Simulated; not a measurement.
Input (B3LYP-D3(BJ)/def2-TZVP):

Input:
```yaml
crystal:
  periodic: [false, false, false]
  atoms:
    - {symbol: C, position_ang: [-1.13583782, -0.06819410, 0.13933741]}
    - {symbol: C, position_ang: [0.18743589, 0.02668367, -0.49722896]}
    - {symbol: C, position_ang: [1.40526575, 0.07811656, 0.01980987]}
    - {symbol: H, position_ang: [-1.65962688, -0.97673083, -0.16819266]}
    - {symbol: H, position_ang: [-1.75888267, 0.79420336, -0.11057147]}
    - {symbol: H, position_ang: [-1.02518812, -0.09763495, 1.23477511]}
    - {symbol: H, position_ang: [1.70251468, 0.06052563, 1.07247911]}
basis:
  gaussian:
    orbitals: def2-TZVP
hamiltonian:
  xc: b3lyp
  dispersion: d3bj
magnetization: {spin_polarized: true, initial_magnetization: 2}
phonons: {temperatures: {t_min: 298.15, t_max: 298.15, t_step: 100}}
```

Output:

```
Functional definition: B3LYP
integrals: 0.03 GiB planned
716 factors; their error is unknown
mean field: 0.39 GiB planned
mean field evaluation 1: about -3165.9718 eV, gradient 3.5e1 eV
mean field evaluation 2: about -3164.4963 eV, gradient 3.8e1 eV
mean field evaluation 4: about -3171.9679 eV, gradient 3.5e0 eV
mean field evaluation 8: about -3172.0328 eV, gradient 8.1e-2 eV
mean field evaluation 16: about -3172.0244 eV, gradient 4.0e-4 eV
mean field -3172.02443671 eV, -116.5697479737 hartree, gradient 1.5e-5 eV, S^2 2.003514; 1 other end points of the search recorded, 0 dependent functions left out
the calculation of the forces begins
reference -3172.02467612 eV, -116.5697567719 hartree; 12, 10 occupied and 105, 107 virtual orbitals, 716 factors
these checks for a lower state are left out or cut short: stability, starts, cluster_reference, orbital_swaps, neighbouring_geometries, increment
integrals: 0.03 GiB planned
716 factors; their error is unknown
mean field: 0.39 GiB planned
mean field evaluation 32: about -3172.0243 eV, gradient 1.9e-4 eV
mean field -3172.02426829 eV, -116.5697417844 hartree, gradient 1.8e-6 eV, S^2 2.003518; 0 other end points of the search recorded, 0 dependent functions left out
the calculation of the forces begins
reference -3172.02450778 eV, -116.5697505854 hartree; 12, 10 occupied and 105, 107 virtual orbitals, 716 factors
these checks for a lower state are left out or cut short: stability, starts, cluster_reference, orbital_swaps, neighbouring_geometries, increment
integrals: 0.03 GiB planned
716 factors; their error is unknown
mean field: 0.39 GiB planned
mean field -3172.02430985 eV, -116.5697433117 hartree, gradient 1.8e-6 eV, S^2 2.003509; 0 other end points of the search recorded, 0 dependent functions left out
the calculation of the forces begins
reference -3172.02454918 eV, -116.5697521070 hartree; 12, 10 occupied and 105, 107 virtual orbitals, 716 factors
these checks for a lower state are left out or cut short: stability, starts, cluster_reference, orbital_swaps, neighbouring_geometries, increment
integrals: 0.03 GiB planned
716 factors; their error is unknown
mean field: 0.39 GiB planned
mean field -3172.02428591 eV, -116.5697424320 hartree, gradient 2.4e-6 eV, S^2 2.003505; 0 other end points of the search recorded, 0 dependent functions left out
the calculation of the forces begins
reference -3172.02452531 eV, -116.5697512297 hartree; 12, 10 occupied and 105, 107 virtual orbitals, 716 factors
these checks for a lower state are left out or cut short: stability, starts, cluster_reference, orbital_swaps, neighbouring_geometries, increment
integrals: 0.03 GiB planned
716 factors; their error is unknown
mean field: 0.39 GiB planned
mean field -3172.02428988 eV, -116.5697425777 hartree, gradient 2.3e-6 eV, S^2 2.003522; 0 other end points of the search recorded, 0 dependent functions left out
the calculation of the forces begins
reference -3172.02452930 eV, -116.5697513763 hartree; 12, 10 occupied and 105, 107 virtual orbitals, 716 factors
these checks for a lower state are left out or cut short: stability, starts, cluster_reference, orbital_swaps, neighbouring_geometries, increment
integrals: 0.03 GiB planned
716 factors; their error is unknown
mean field: 0.39 GiB planned
mean field evaluation 64: about -3172.0242 eV, gradient 1.6e-6 eV
mean field -3172.02421392 eV, -116.5697397862 hartree, gradient 1.7e-6 eV, S^2 2.003506; 0 other end points of the search recorded, 0 dependent functions left out
the calculation of the forces begins
reference -3172.02445333 eV, -116.5697485845 hartree; 12, 10 occupied and 105, 107 virtual orbitals, 716 factors
these checks for a lower state are left out or cut short: stability, starts, cluster_reference, orbital_swaps, neighbouring_geometries, increment
[...]
the calculation of the forces begins
reference -3172.02460910 eV, -116.5697543089 hartree; 12, 10 occupied and 105, 107 virtual orbitals, 716 factors
these checks for a lower state are left out or cut short: stability, starts, cluster_reference, orbital_swaps, neighbouring_geometries, increment
integrals: 0.03 GiB planned
716 factors; their error is unknown
mean field: 0.39 GiB planned
mean field -3172.02438447 eV, -116.5697460538 hartree, gradient 1.5e-6 eV, S^2 2.003513; 0 other end points of the search recorded, 0 dependent functions left out
the calculation of the forces begins
reference -3172.02462383 eV, -116.5697548502 hartree; 12, 10 occupied and 105, 107 virtual orbitals, 716 factors
these checks for a lower state are left out or cut short: stability, starts, cluster_reference, orbital_swaps, neighbouring_geometries, increment
integrals: 0.03 GiB planned
716 factors; their error is unknown
mean field: 0.39 GiB planned
mean field evaluation 128: about -3172.0242 eV, gradient 2.8e-1 eV
mean field -3172.02442059 eV, -116.5697473812 hartree, gradient 1.5e-6 eV, S^2 2.003514; 0 other end points of the search recorded, 0 dependent functions left out
the calculation of the forces begins
reference -3172.02466004 eV, -116.5697561810 hartree; 12, 10 occupied and 105, 107 virtual orbitals, 716 factors
these checks for a lower state are left out or cut short: stability, starts, cluster_reference, orbital_swaps, neighbouring_geometries, increment
integrals: 0.03 GiB planned
716 factors; their error is unknown
mean field: 0.39 GiB planned
mean field -3172.02435515 eV, -116.5697449766 hartree, gradient 1.5e-6 eV, S^2 2.003513; 0 other end points of the search recorded, 0 dependent functions left out
the calculation of the forces begins
reference -3172.02459450 eV, -116.5697537726 hartree; 12, 10 occupied and 105, 107 virtual orbitals, 716 factors
these checks for a lower state are left out or cut short: stability, starts, cluster_reference, orbital_swaps, neighbouring_geometries, increment
integrals: 0.03 GiB planned
716 factors; their error is unknown
mean field: 0.39 GiB planned
mean field -3172.02436991 eV, -116.5697455188 hartree, gradient 1.5e-6 eV, S^2 2.003514; 0 other end points of the search recorded, 0 dependent functions left out
the calculation of the forces begins
reference -3172.02460938 eV, -116.5697543191 hartree; 12, 10 occupied and 105, 107 virtual orbitals, 716 factors
these checks for a lower state are left out or cut short: stability, starts, cluster_reference, orbital_swaps, neighbouring_geometries, increment
integrals: 0.03 GiB planned
716 factors; their error is unknown
mean field: 0.39 GiB planned
mean field -3172.02441455 eV, -116.5697471593 hartree, gradient 2.0e-6 eV, S^2 2.003514; 0 other end points of the search recorded, 0 dependent functions left out
the calculation of the forces begins
reference -3172.02465393 eV, -116.5697559565 hartree; 12, 10 occupied and 105, 107 virtual orbitals, 716 factors
these checks for a lower state are left out or cut short: stability, starts, cluster_reference, orbital_swaps, neighbouring_geometries, increment
integrals: 0.03 GiB planned
716 factors; their error is unknown
mean field: 0.39 GiB planned
mean field evaluation 160: about -3172.0244 eV, gradient 2.3e-6 eV
mean field -3172.02441758 eV, -116.5697472708 hartree, gradient 2.3e-6 eV, S^2 2.003513; 0 other end points of the search recorded, 0 dependent functions left out
the calculation of the forces begins
reference -3172.02465702 eV, -116.5697560698 hartree; 12, 10 occupied and 105, 107 virtual orbitals, 716 factors
these checks for a lower state are left out or cut short: stability, starts, cluster_reference, orbital_swaps, neighbouring_geometries, increment
integrals: 0.03 GiB planned
716 factors; their error is unknown
mean field: 0.39 GiB planned
mean field -3172.02440606 eV, -116.5697468474 hartree, gradient 1.8e-6 eV, S^2 2.003514; 0 other end points of the search recorded, 0 dependent functions left out
the calculation of the forces begins
reference -3172.02464546 eV, -116.5697556453 hartree; 12, 10 occupied and 105, 107 virtual orbitals, 716 factors
these checks for a lower state are left out or cut short: stability, starts, cluster_reference, orbital_swaps, neighbouring_geometries, increment
integrals: 0.03 GiB planned
716 factors; their error is unknown
mean field: 0.39 GiB planned
mean field -3172.02443848 eV, -116.5697480386 hartree, gradient 1.8e-6 eV, S^2 2.003513; 0 other end points of the search recorded, 0 dependent functions left out
the calculation of the forces begins
reference -3172.02467789 eV, -116.5697568370 hartree; 12, 10 occupied and 105, 107 virtual orbitals, 716 factors
these checks for a lower state are left out or cut short: stability, starts, cluster_reference, orbital_swaps, neighbouring_geometries, increment
integrals: 0.03 GiB planned
716 factors; their error is unknown
mean field: 0.39 GiB planned
mean field -3172.02439043 eV, -116.5697462728 hartree, gradient 3.0e-6 eV, S^2 2.003519; 0 other end points of the search recorded, 0 dependent functions left out
the calculation of the forces begins
reference -3172.02462986 eV, -116.5697550717 hartree; 12, 10 occupied and 105, 107 virtual orbitals, 716 factors
these checks for a lower state are left out or cut short: stability, starts, cluster_reference, orbital_swaps, neighbouring_geometries, increment
integrals: 0.03 GiB planned
716 factors; their error is unknown
mean field: 0.39 GiB planned
mean field -3172.02437685 eV, -116.5697457739 hartree, gradient 1.5e-6 eV, S^2 2.003509; 0 other end points of the search recorded, 0 dependent functions left out
the calculation of the forces begins
reference -3172.02461624 eV, -116.5697545712 hartree; 12, 10 occupied and 105, 107 virtual orbitals, 716 factors
these checks for a lower state are left out or cut short: stability, starts, cluster_reference, orbital_swaps, neighbouring_geometries, increment
integrals: 0.03 GiB planned
716 factors; their error is unknown
mean field: 0.39 GiB planned
mean field evaluation 192: about -3172.0293 eV, gradient 2.1e-4 eV
mean field -3172.02444173 eV, -116.5697481583 hartree, gradient 1.8e-6 eV, S^2 2.003513; 0 other end points of the search recorded, 0 dependent functions left out
the calculation of the forces begins
reference -3172.02468119 eV, -116.5697569583 hartree; 12, 10 occupied and 105, 107 virtual orbitals, 716 factors
these checks for a lower state are left out or cut short: stability, starts, cluster_reference, orbital_swaps, neighbouring_geometries, increment
integrals: 0.03 GiB planned
716 factors; their error is unknown
mean field: 0.39 GiB planned
mean field -3172.02439815 eV, -116.5697465566 hartree, gradient 1.8e-6 eV, S^2 2.003514; 0 other end points of the search recorded, 0 dependent functions left out
the calculation of the forces begins
reference -3172.02463751 eV, -116.5697553529 hartree; 12, 10 occupied and 105, 107 virtual orbitals, 716 factors
these checks for a lower state are left out or cut short: stability, starts, cluster_reference, orbital_swaps, neighbouring_geometries, increment
integrals: 0.03 GiB planned
716 factors; their error is unknown
mean field: 0.39 GiB planned
mean field -3172.02439410 eV, -116.5697464079 hartree, gradient 1.5e-6 eV, S^2 2.003516; 0 other end points of the search recorded, 0 dependent functions left out
the calculation of the forces begins
reference -3172.02463356 eV, -116.5697552077 hartree; 12, 10 occupied and 105, 107 virtual orbitals, 716 factors
these checks for a lower state are left out or cut short: stability, starts, cluster_reference, orbital_swaps, neighbouring_geometries, increment
integrals: 0.03 GiB planned
716 factors; their error is unknown
mean field: 0.39 GiB planned
mean field -3172.02438588 eV, -116.5697461059 hartree, gradient 1.5e-6 eV, S^2 2.003512; 0 other end points of the search recorded, 0 dependent functions left out
the calculation of the forces begins
reference -3172.02462525 eV, -116.5697549023 hartree; 12, 10 occupied and 105, 107 virtual orbitals, 716 factors
Total energy: -3172.18829102 eV, -116.5757695084 hartree
Atom 0 at    -1.135838    -0.068194     0.139337 Å, force     0.000060     0.000019    -0.000486 eV/Å
Atom 1 at     0.187436     0.026684    -0.497229 Å, force     0.000642     0.000042    -0.000172 eV/Å
Atom 2 at     1.405266     0.078117     0.019810 Å, force     0.000146     0.000006     0.000054 eV/Å
Atom 3 at    -1.659627    -0.976731    -0.168193 Å, force    -0.000300    -0.000144    -0.000024 eV/Å
Atom 4 at    -1.758883     0.794203    -0.110571 Å, force    -0.000314     0.000111    -0.000015 eV/Å
Atom 5 at    -1.025188    -0.097635     1.234775 Å, force    -0.000138    -0.000035     0.000827 eV/Å
Atom 6 at     1.702515     0.060526     1.072479 Å, force    -0.000096     0.000001    -0.000184 eV/Å
Dipole moment:    -0.280265    -0.023469     0.238535 e Å
Vibrations: 214.88 370.93 614.33 899.39 954.65 993.95 1077.13 1374.45 1434.75 1458.57 1707.29 2950.37 3035.82 3049.33 3080.61 cm⁻¹, zero-point energy 1.439237 eV
```
